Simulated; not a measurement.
## Nudged elastic band run: BFH4O

Input:

```yaml
crystal:
  periodic: [false, false, false]
  atoms:
    - { symbol: B, position_ang: [-0.007, 0.027301, 0.053035] }
    - { symbol: F, position_ang: [-0.380393, 0.484154, 1.293401] }
    - { symbol: H, position_ang: [1.147818, 0.187959, -0.243365] }
    - { symbol: H, position_ang: [-0.858349, 0.050501, -0.797791] }
    - { symbol: O, position_ang: [0.02866, -1.75142, 0.354897] }
    - { symbol: H, position_ang: [-0.873195, -1.988641, 0.636728] }
    - { symbol: H, position_ang: [0.584259, -1.863453, 1.147696] }
basis:
  gaussian: { orbitals: "6-31G*" }
hamiltonian:
  xc: b3lyp
  dispersion: d4
neb:
  order_check: false
  images: 5
  f_tol: 0.03
  max_iterations: 60
  final_atoms:
    - { symbol: B, position_ang: [0.03008383, -0.41434915, -0.49844643] }
    - { symbol: F, position_ang: [0.08836216, -0.0877547, 2.35811138] }
    - { symbol: H, position_ang: [1.08006673, 0.14717905, -0.51733164] }
    - { symbol: H, position_ang: [-0.95474128, -0.00213503, -1.04182242] }
    - { symbol: O, position_ang: [-0.00025345, -1.61293959, 0.1624098] }
    - { symbol: H, position_ang: [-0.87709417, -2.0267265, 0.13529717] }
    - { symbol: H, position_ang: [0.27537618, -0.8568731, 1.84638313] }
  initial_path:
    images:
      - { positions_ang: [[-0.007, 0.027301, 0.053035], [-0.380393, 0.484154, 1.293401], [1.147818, 0.187959, -0.243365], [-0.858349, 0.050501, -0.797791], [0.02866, -1.75142, 0.354897], [-0.873195, -1.988641, 0.636728], [0.584259, -1.863453, 1.147696]] }
      - { positions_ang: [[0.00880337, 0.01372075, 0.02945108], [-0.25345042, 0.3343776, 1.41263631], [1.12646231, 0.09942113, -0.35767219], [-0.89704776, 0.03912833, -0.74463025], [0.02704149, -1.70759746, 0.42590732], [-0.76022439, -2.05795153, 0.40935256], [0.39021541, -1.57469782, 1.26955616]] }
      - { positions_ang: [[0.02460673, 0.0001405, 0.00586716], [-0.12650785, 0.18460119, 1.53187162], [1.10510661, 0.01088327, -0.47197938], [-0.93574652, 0.02775567, -0.69146949], [0.02542299, -1.66377492, 0.49691764], [-0.64725379, -2.12726206, 0.18197711], [0.19617183, -1.28594265, 1.39141633]] }
      - { positions_ang: [[0.0404101, -0.01343975, -0.01771675], [0.00043473, 0.03482479, 1.65110693], [1.08375092, -0.0776546, -0.58628656], [-0.97444529, 0.016383, -0.63830874], [0.02380448, -1.61995238, 0.56792796], [-0.53428318, -2.19657259, -0.04539833], [0.00212824, -0.99718747, 1.51327649]] }
      - { positions_ang: [[0.03696801, -0.14707621, -0.17795998], [0.02974387, -0.00603504, 1.88677508], [1.08252286, -0.00271005, -0.56330159], [-0.96787728, 0.01021033, -0.7728133], [0.01578517, -1.61761479, 0.43275524], [-0.64855351, -2.13995723, 0.0148335], [0.09321089, -0.95041601, 1.62431204]] }
      - { positions_ang: [[0.03352592, -0.28071268, -0.33820321], [0.05905302, -0.04689487, 2.12244323], [1.0812948, 0.0722345, -0.54031661], [-0.96130928, 0.00403765, -0.90731786], [0.00776586, -1.61527719, 0.29758252], [-0.76282384, -2.08334186, 0.07506534], [0.18429353, -0.90364456, 1.73534759]] }
      - { positions_ang: [[0.03008383, -0.41434915, -0.49844643], [0.08836216, -0.0877547, 2.35811138], [1.08006673, 0.14717905, -0.51733164], [-0.95474128, -0.00213503, -1.04182242], [-0.00025345, -1.61293959, 0.1624098], [-0.87709417, -2.0267265, 0.13529717], [0.27537618, -0.8568731, 1.84638313]] }
```

Run as:

```bash
$ dft run input.yaml --threads 1 --pin off --max-ram 2048MiB --backend cpu --events-out ev --progress --plain --runs-dir out
```

Output, in part (warnings, iteration lines, the closing report on the highest movable image, with atoms numbered from 0):

```
NEB end point (image 0): max|allowed force component| = 2.505e-2 eV/Å (the criterion of neb.relax_end_points is 1.000e-2)
NEB end point (image 6): max|allowed force component| = 3.001e-2 eV/Å (the criterion of neb.relax_end_points is 1.000e-2)
NEB iter   1: max|band force component| = 7.037e0 eV/Å  barrier→ = 2.4519 eV  barrier← = 1.9978 eV  Δτ_max = 0.2000 Å  (151 SCF iters)
NEB iter   2: max|band force component| = 2.872e0 eV/Å  barrier→ = 1.3062 eV  barrier← = 0.8521 eV  Δτ_max = 0.0988 Å  (133 SCF iters)
NEB iter   3: max|band force component| = 1.542e0 eV/Å  barrier→ = 0.8945 eV  barrier← = 0.4404 eV  Δτ_max = 0.1175 Å  (126 SCF iters)
NEB iter   4: max|band force component| = 1.029e0 eV/Å  barrier→ = 0.7263 eV  barrier← = 0.2722 eV  Δτ_max = 0.0485 Å  (120 SCF iters)
NEB iter   5: max|band force component| = 8.163e-1 eV/Å  barrier→ = 0.6978 eV  barrier← = 0.2437 eV  CI = image 3  Δτ_max = 0.2000 Å  (116 SCF iters)
NEB iter   6: max|band force component| = 5.616e-1 eV/Å  barrier→ = 0.9325 eV  barrier← = 0.4784 eV  CI = image 3  Δτ_max = 0.0720 Å  (120 SCF iters)
NEB iter   7: max|band force component| = 4.360e-1 eV/Å  barrier→ = 0.8726 eV  barrier← = 0.4185 eV  CI = image 3  Δτ_max = 0.0576 Å  (117 SCF iters)
NEB iter   8: max|band force component| = 3.502e-1 eV/Å  barrier→ = 0.8684 eV  barrier← = 0.4143 eV  CI = image 3  Δτ_max = 0.0256 Å  (113 SCF iters)
NEB iter   9: max|band force component| = 1.256e-1 eV/Å  barrier→ = 0.8659 eV  barrier← = 0.4118 eV  CI = image 3  Δτ_max = 0.0103 Å  (110 SCF iters)
NEB iter  10: max|band force component| = 5.780e-2 eV/Å  barrier→ = 0.8656 eV  barrier← = 0.4115 eV  CI = image 3  Δτ_max = 0.0055 Å  (109 SCF iters)
NEB iter  11: max|band force component| = 1.784e-2 eV/Å  barrier→ = 0.8655 eV  barrier← = 0.4114 eV  CI = image 3  Δτ_max = 0.0000 Å  (206 SCF iters)
Total energy: -5505.58710433 eV, -202.3265942632 hartree
Atom 0 at     0.069113    -0.270174    -0.074550 Å, force     0.000469     0.001808     0.015644 eV/Å
Atom 1 at    -0.046003     0.103672     1.554472 Å, force    -0.002319    -0.008339    -0.008462 eV/Å
Atom 2 at     1.120924     0.151012    -0.438734 Å, force    -0.000400     0.000949    -0.005307 eV/Å
Atom 3 at    -0.958476     0.046818    -0.595438 Å, force    -0.001783     0.000525    -0.001390 eV/Å
Atom 4 at     0.133117    -1.715194     0.361119 Å, force     0.014708    -0.006430     0.006754 eV/Å
Atom 5 at    -0.703396    -2.171106     0.178239 Å, force    -0.011499     0.002896    -0.006166 eV/Å
Atom 6 at     0.026520    -0.998626     1.459492 Å, force     0.000825     0.008590    -0.001073 eV/Å
Dipole moment:    -0.304821    -0.394457     0.087674 e Å
```

The forces met the threshold. A vibrational analysis at the climbing image gives one clearly imaginary mode, 830i cm⁻¹: a first-order saddle point. The orbitals stay closed-shell, which can raise the energy where a bond breaks towards radicals; this wasn't checked here.

Final band (atoms are numbered from 1 in the order of the input):

| image | path coordinate (Å) | energy (kJ/mol) | B1–F2 (Å) | O5–H7 (Å) | F2–H7 (Å) |
| --- | --- | --- | --- | --- | --- |
| 0 | 0.00 | 0.0 | 1.37 | 0.97 | 2.54 |
| 1 | 0.56 | 0.8 | 1.37 | 0.97 | 2.30 |
| 2 | 1.12 | 13.6 | 1.42 | 0.99 | 1.74 |
| 3 | 1.68 | 83.5 | 1.68 | 1.32 | 1.11 |
| 4 | 2.12 | 56.6 | 2.10 | 1.71 | 0.96 |
| 5 | 2.57 | 44.9 | 2.56 | 1.91 | 0.94 |
| 6 | 3.02 | 43.8 | 2.88 | 1.87 | 0.94 |

Run time: 71 s on 1 thread of Arm Neoverse V1, with other jobs on the host, peak memory 0.086 GiB.
